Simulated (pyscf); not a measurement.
PySCF, gas phase, ωB97X-D3(BJ)/def2-SVP geometries.

Q: For H₃C–Bi(CH₃)–CH₃ + H₂ → H₃C–BiH–CH₃ + CH₄, a four-centre exchange (singlet surface; Bi–C, H–H broken, Bi–H, C–H formed), PBE/def2-TZVP gives ΔE‡ = 2.61 eV and ΔE = -0.54 eV (zero: the separated reactants). In which direction and how far do PBE0-D3(BJ)/def2-TZVP, M06-2X/def2-TZVP, ωB97M-D3(BJ)/def2-TZVP move these?

A: PBE0-D3(BJ): ΔE‡ = 2.73 eV, ΔE = -0.53 eV; M06-2X: ΔE‡ = 2.88 eV, ΔE = -0.45 eV; ωB97M-D3(BJ): ΔE‡ = 2.90 eV, ΔE = -0.55 eV. PBE's barrier lies under all of them, by 0.13 to 0.29 eV. Its reaction energy lies among theirs. Low barriers are usual for a GGA, whose delocalisation error favours stretched bonds. At the saddle there is also a short Bi–H contact that neither side keeps. From the product side, H₃C–Bi•–CH₃ + H• + CH₄ lies, by one bond made or cut, 0.69 eV under this saddle at ωB97M-D3(BJ)/def2-TZVP. The same reactants have a lower exit, to CH₃• + H₃C–Bi•–CH₃ + H₂ (no saddle counted: cutting one bond costs +2.40 eV at ωB97M-D3(BJ)/def2-TZVP, against +2.90 eV here). This is the saddle that the search found; another between the same sides may lie lower. Elements past Kr carry the def2 core potentials, without spin-orbit coupling.
